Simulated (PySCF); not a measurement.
Series: triple bonds. Gas-phase values, no solvent. Strings in code marks are SMILES. All members: neutral, multiplicity 1. Level: PBE0-D4/def2-TZVP (PySCF), beside PBE-D3(BJ)/def2-TZVP // PBE0-D4/def2-TZVP (PySCF) at the same geometries. 

```
species       HOMO–LUMO gap, PBE (eV)  HOMO–LUMO gap, PBE0-D4 (eV)
------------  -----------------------  ---------------------------
`[Si-]#[S+]`                     3.81                         5.71
`[O+]#[Si-]`                     4.63                         6.84
`B=S`                            5.30                     withheld
`[C-]#[NH+]`                     6.78                         9.62
`B=N`                            7.07                         9.34
`B=O`                            7.94                        10.43
`N#N`                            8.44                        11.76
```

Fit y = a + b·x, y being the HOMO–LUMO gap at the first level, to the 6 complete rows by least squares, with x = the PBE value in eV. Give a, b and the rms residual, and predict the withheld value.

Means of the 6 rows: x̄ = 6.445, ȳ = 8.95 eV. Σ(x − x̄)² = 16.955 and Σ(x − x̄)(y − ȳ) = 20.654, so b = 1.218 and a = ȳ − b·x̄ = 1.100 eV. The rms residual is 0.282 eV. At x = 5.3 the line gives 7.56 eV. The run for `B=S` gave 7.35 eV, so the line is off by 0.21 eV, within twice the rms residual.

Codes: PySCF.
